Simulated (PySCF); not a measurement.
Isomers of C4H8O2, mass 88.052 u with the commonest isotopes. Level of theory: PBE0/pcSseg-1 in PySCF (dipole) on a GFN2-xTB geometry, gas phase. One conformer each, none proved a minimum here; rigid rotors.

Problem. Order these by radius of gyration √(Σ m r²/M), smallest first.
A. `[CH3:1][CH:2]([CH3:3])[C:4](=[O:5])[OH:6]` with C1–C2–C4–O5 34°, C2–C4–O6–H -178° (isobutyric acid)
B. `[CH2:1]1[CH2:2][O:3][CH2:4][CH2:5][O:6]1` with O6–C1–C2–O3 -57°, C1–C2–O3–C4 57°, C2–O3–C4–C5 -57°, O3–C4–C5–O6 57° (1,4-dioxane)
C. `[CH3:1][CH2:2][C:3](=[O:4])[O:5][CH3:6]` with C1–C2–C3–O4 0°, C2–C3–O5–C6 180°
D. `[CH3:1][O:2][CH2:3][C:4]([CH3:5])=[O:6]` with C1–O2–C3–C4 179°, O2–C3–C4–C5 9° (methoxyacetone)
E. `[OH:1][CH2:2][C@@H:3]1[CH2:4][CH2:5][O:6]1` with H–O1–C2–C3 49°, O1–C2–C3–C4 53°
F. `[CH3:1][CH:2]1[O:3][CH2:4][CH2:5][O:6]1` with C1–C2–O3–C4 104°, C2–O3–C4–C5 30°, O3–C4–C5–O6 -33°, C4–C5–O6–C2 23° (2-methyl-1,3-dioxolane)
G. `[CH3:1][CH2:2][CH2:3][C:4](=[O:5])[OH:6]` with C1–C2–C3–C4 180°, C2–C3–C4–O5 0°, C3–C4–O6–H 180°

Solution. B (1.487 Å), F (1.513 Å), E (1.573 Å), A (1.662 Å), C (1.788 Å), D (1.850 Å), G (1.917 Å).

Problem. Order these by rotational constant A, largest first.
A. `[OH:1][CH2:2][C@@H:3]1[CH2:4][CH2:5][O:6]1` with H–O1–C2–C3 49°, O1–C2–C3–C4 53°
B. `[CH3:1][CH2:2][CH2:3][C:4](=[O:5])[OH:6]` with C1–C2–C3–C4 180°, C2–C3–C4–O5 0°, C3–C4–O6–H 180°
C. `[CH2:1]1[CH2:2][O:3][CH2:4][CH2:5][O:6]1` with O6–C1–C2–O3 -57°, C1–C2–O3–C4 57°, C2–O3–C4–C5 -57°, O3–C4–C5–O6 57° (1,4-dioxane)
D. `[CH3:1][CH:2]1[O:3][CH2:4][CH2:5][O:6]1` with C1–C2–O3–C4 104°, C2–O3–C4–C5 30°, O3–C4–C5–O6 -33°, C4–C5–O6–C2 23°
E. `[CH3:1][CH2:2][C:3](=[O:4])[O:5][CH3:6]` with C1–C2–C3–O4 0°, C2–C3–O5–C6 180°
F. `[CH3:1][O:2][CH2:3][C:4]([CH3:5])=[O:6]` with C1–O2–C3–C4 179°, O2–C3–C4–C5 9°
G. `[CH3:1][CH:2]([CH3:3])[C:4](=[O:5])[OH:6]` with C1–C2–C4–O5 34°, C2–C4–O6–H -178°

Solution. E (9591 MHz), B (9117 MHz), F (8225 MHz), A (6620 MHz), D (6397 MHz), C (5150 MHz), G (5038 MHz).

Problem. Order these by rotational constant B, smallest first.
A. `[CH3:1][CH:2]([CH3:3])[C:4](=[O:5])[OH:6]` with C1–C2–C4–O5 34°, C2–C4–O6–H -178°
B. `[CH3:1][CH2:2][C:3](=[O:4])[O:5][CH3:6]` with C1–C2–C3–O4 0°, C2–C3–O5–C6 180°
C. `[CH2:1]1[CH2:2][O:3][CH2:4][CH2:5][O:6]1` with O6–C1–C2–O3 -57°, C1–C2–O3–C4 57°, C2–O3–C4–C5 -57°, O3–C4–C5–O6 57° (1,4-dioxane)
D. `[CH3:1][CH2:2][CH2:3][C:4](=[O:5])[OH:6]` with C1–C2–C3–C4 180°, C2–C3–C4–O5 0°, C3–C4–O6–H 180°
E. `[CH3:1][CH:2]1[O:3][CH2:4][CH2:5][O:6]1` with C1–C2–O3–C4 104°, C2–O3–C4–C5 30°, O3–C4–C5–O6 -33°, C4–C5–O6–C2 23° (2-methyl-1,3-dioxolane)
F. `[CH3:1][O:2][CH2:3][C:4]([CH3:5])=[O:6]` with C1–O2–C3–C4 179°, O2–C3–C4–C5 9°

Solution. D (1851 MHz), F (2064 MHz), B (2163 MHz), A (2900 MHz), E (3601 MHz), C (4676 MHz).

| SMILES | point group | Ia (u·Å²) | Ib (u·Å²) | Ic (u·Å²) | κ | μa (D) | μb (D) | μc (D) |
| --- | --- | --- | --- | --- | --- | --- | --- | --- |
| C1COCCO1 | C2h | 98.13 | 108.08 | 183.41 | 0.60 | 0.00 | 0.00 | 0.00 |
| CC1OCCO1 | C1 | 79.00 | 140.36 | 184.02 | -0.53 | 1.00 | 0.12 | 0.66 |
| COCC(C)=O | near Cs | 61.44 | 244.83 | 296.42 | -0.89 | 2.99 | 0.60 | 0.30 |
| CCCC(=O)O | Cs | 55.43 | 272.99 | 319.06 | -0.93 | 0.21 | 1.55 | 0.00 |
| CC(C)C(=O)O | C1 | 100.31 | 174.27 | 211.78 | -0.61 | 0.32 | 1.36 | 0.91 |
| CCC(=O)OC | Cs | 52.69 | 233.66 | 276.95 | -0.91 | 0.59 | 1.65 | 0.00 |
| OC[C@@H]1CCO1 | C1 | 76.35 | 177.13 | 182.12 | -0.96 | 1.32 | 1.26 | 0.18 |

Time and hardware: 7 timed runs behind this (PBE0/pcSseg-1 NMR shielding; inputs of 14 atoms) took 8.8 to 19 s of wall time each (median 13 s), on one thread of Arm Neoverse V1 or Intel Xeon Platinum 8488C (where recorded). Some hosts were shared, so the times are rough.
